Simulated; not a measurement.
The C1–F2 bond of CF is stretched (multiplicity 2).


Cores are frozen in the correlated methods.

Codes used: unnamed code (Gaussian basis) for Hartree–Fock, density functionals and correlated methods. Each number belongs to the level named beside it.

FIC-MRCISD+Q on CASSCF(11,8)/cc-pVTZ, total energies (hartree):

```csv
R (Å),CASSCF,MRCISD,weight c² of the reference
1.275,-137.293028,-137.581555,0.94020
2.232,-137.136553,-137.424811,0.93716
5.102,-137.106751,-137.382494,0.94138
```

Question: Add the Davidson correction (E_MRCISD − E_CASSCF)(1 − c²)/c² and give the energies above the first point at the three levels.

Answer: 
Corrections (hartree): -0.018351, -0.019328, -0.017169. Above the first point (kcal/mol):
- R = 2.232 Å: CASSCF 98.2, MRCISD 98.4, with the correction 97.7
- R = 5.102 Å: CASSCF 116.9, MRCISD 124.9, with the correction 125.7

The program is a first-principles code.
